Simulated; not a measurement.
# Body-centred tetragonal In: elastic constant C12 by level of theory

No measured elastic constant is used here. The LDA row is at the measured cell, where LDA is under about 2.5 GPa of tension; the other rows are at their own equilibrium cells.

```
level (code)           value (GPa)  cell (Å³/atom)
---------------------  -----------  --------------
LDA                     …           26.14
PBE                  24.1           27.47
r²SCAN+rVV10         31.1           25.67
HSE06                22.9           26.65
```

Task: What belongs in the gaps?

Result: 
- LDA, value (GPa): 25.4

HSE06: hybrids on metals are sensitive to the k mesh. HSE06: the run warned that the count of filled bands differs between k points. Values are at the level's own equilibrium cell; LDA at the measured cell. Cutoffs and k meshes differ between the levels. The program's density-functional and Hartree–Fock values are scalar-relativistic unless marked +SOC, with PAW data made under PBE.
